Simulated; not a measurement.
Input (LC-wPBE/def2-TZVPD):

Input:
```yaml
crystal:
  periodic: [false, false, false]
  atoms:
    - {symbol: N, position_ang: [0.00000000, 0.00000000, -0.00000000]}
    - {symbol: H, position_ang: [-0.66921757, -0.87421575, 0.00485129]}
    - {symbol: H, position_ang: [-0.42113606, 1.01593440, 0.05148382]}
    - {symbol: H, position_ang: [1.09035363, -0.14171865, -0.05633511]}
basis:
  gaussian:
    orbitals: def2-TZVPD
hamiltonian:
  xc: {name: LC-wPBE}
magnetization: {spin_polarized: true, initial_magnetization: 2}
output: {forces: true}
```

Output:

```
WARN dft: RAYON_NUM_THREADS=1 ignored (pool sized by the plan → 1); use --threads N
Functional definition: LC-wPBE
integrals: 0.01 GiB planned
332 factors; their error is unknown
integrals: 0.04 GiB planned
196 factors; integrals over basis functions are off by at most 6.7e-6 eV
mean field: 0.14 GiB planned
mean field evaluation 1: about -1532.4443 eV, gradient 1.3e1 eV
mean field evaluation 2: about -1532.8863 eV, gradient 8.7e0 eV
mean field evaluation 4: about -1533.1896 eV, gradient 2.6e-1 eV
mean field evaluation 8: about -1533.1814 eV, gradient 1.2e-2 eV
mean field evaluation 16: about -1533.1814 eV, gradient 3.7e-5 eV
mean field -1533.18143864 eV, -56.3433786424 hartree, gradient 3.7e-5 eV, S^2 2.003077; 0 other end points of the search recorded, 0 dependent functions left out
the calculation of the forces begins
reference -1533.18143865 eV, -56.3433786427 hartree; 6, 4 occupied and 58, 60 virtual orbitals, 332 factors
Total energy: -1533.18143865 eV, -56.3433786427 hartree
Atom 0 at     0.000000     0.000000    -0.000000 Å, force     0.000007     0.000009    -0.000000 eV/Å
Atom 1 at    -0.669218    -0.874216     0.004851 Å, force     0.323320     0.422361    -0.002344 eV/Å
Atom 2 at    -0.421136     1.015934     0.051484 Å, force     0.203467    -0.490839    -0.024874 eV/Å
Atom 3 at     1.090354    -0.141719    -0.056335 Å, force    -0.526794     0.068470     0.027218 eV/Å
Dipole moment:     0.000003     0.000004    -0.000000 e Å
```
